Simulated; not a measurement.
Ca2Sn (Pnma, No. 62; cell taken from a computed entry): band gap by level of theory

No measured value is used here.

| level (code) | value (eV) |
|---|---|
| LDA | 0.00 |
| PBEsol | 0.00 |
| PBEsol+SOC | 0.00 |
| HSE06 | 0.00 |
| PBE0 | 0.37 |

Computed values are for a static lattice. Spin–orbit coupling is included only where a level's name says +SOC; with heavier elements it mostly lowers gaps and can invert bands. A gap of zero means that the bands touch or overlap; how far they overlap is not shown.  Values are at the PBEsol cell (a = 7.25, b = 5.22, c = 9.42 Å). This cell is clearly denser than that of the known Pnma phase of Ca2Sn and has other axis ratios, so the gaps are those of a hypothetical form, not of the known phase. Gaps are read on the k mesh of each run (6×8×4, for HSE06 and PBE0 4×4×4), so the PBE0 gap may be smaller between the mesh points. Cutoffs differ between the levels too. The program's density-functional and Hartree–Fock values are scalar-relativistic unless marked +SOC, with PAW data made under PBE.

The program is a first-principles code.
